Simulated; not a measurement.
`N#COCF` → `FC1=NCO1`  (isomerisation)

Isolated molecules relaxed with PBE0-D4/def2-TZVP; ΔE leaves out vibrations. CCSD(T)/CBS adds triple-zeta CCSD(T) − MP2 to the extrapolated MP2 energy (def2 sets, frozen cores). This one scheme is used for every species. Functionals use def2-TZVPP. One conformer a species, not always the lowest.

```csv
level,ΔE (kcal/mol)
PBE0-D4,-0.5
SCS-MP2/def2-TZVPP,7.9
HF/def2-QZVPP,11.2
SCS-MP2/def2-QZVPP,7.5
```

**Question.** What does CCSD(T)/CBS give? (An estimate is asked.)

**Answer.** The program gave: +5.1 kcal/mol. The listed levels differ from it by -5.6, 2.8, 6.1, 2.4 kcal/mol.

Largest T1 diagnostic among the species: 0.014.

In def2-TZVPP, CCSD(T) changes the Hartree–Fock value by −5.7 kcal/mol (the triples alone add −0.9 kcal/mol) and MP2 changes it by −5.6 kcal/mol.

CCSD(T)/CBS has its own doubt, a few kJ/mol and more with outer-core shells, so smaller differences from it don't rank the levels.

Wall-clock times of runs on species here (7 atoms): PBE0-D4/def2-TZVPP single point (2 runs), 1.8 to 3.2 s each; PBE0-D4/def2-TZVP vibrational analysis, 1.7 min. They ran on 2 threads of AMD EPYC 7R13 or Arm Neoverse V1. The hosts were shared, so the times are rough. The program was a development build.
